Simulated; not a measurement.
Program: an electronic-structure code.

The input (input.yaml):

```yaml
crystal:
  periodic: [false, false, false]
  atoms:
    - { symbol: Si, position_ang: [-0.040103, 0.199804, -3.733956] }
    - { symbol: H, position_ang: [1.153928, -0.619081, -3.399207] }
    - { symbol: H, position_ang: [-0.587584, 0.806917, -2.492568] }
    - { symbol: H, position_ang: [-1.074374, -0.663984, -4.360428] }
    - { symbol: H, position_ang: [0.347085, 1.276531, -4.682196] }
    - { symbol: Si, position_ang: [-0.368443, 0.898602, 2.789018] }
    - { symbol: Si, position_ang: [0.418387, -1.148156, 1.877775] }
    - { symbol: H, position_ang: [0.585259, 1.402282, 3.815813] }
    - { symbol: H, position_ang: [-0.500635, 1.922097, 1.715568] }
    - { symbol: H, position_ang: [-1.698661, 0.701318, 3.428572] }
    - { symbol: H, position_ang: [0.628529, -2.146166, 2.962796] }
    - { symbol: H, position_ang: [1.709988, -0.935059, 1.167819] }
    - { symbol: H, position_ang: [-0.573476, -1.695104, 0.910894] }
basis:
  gaussian: { orbitals: cc-pVDZ }
hamiltonian:
  xc: hf
md:
  timestep: 0.25
  n_steps: 25
  ensemble: npt_langevin
  temperature: 500.0
  initial_velocities: maxwell_boltzmann
  seed: 481833
  pressure: 1.0
```

Command:

```bash
$ dft run input.yaml --threads 2 --pin off --max-ram 3072MiB --backend cpu --events-out ev --progress --plain --runs-dir out
```

Question: What does the program answer?

Answer: The program refused the input.

```
Error: invalid value for `basis.gaussian`: such a run doesn't read md.pressure; remove what it names
```

Run time: the run behind this (13 atoms in its input) lasted 0.04 s of wall time on 2 threads of Arm Neoverse N1. The host was shared, and the program was a development build.
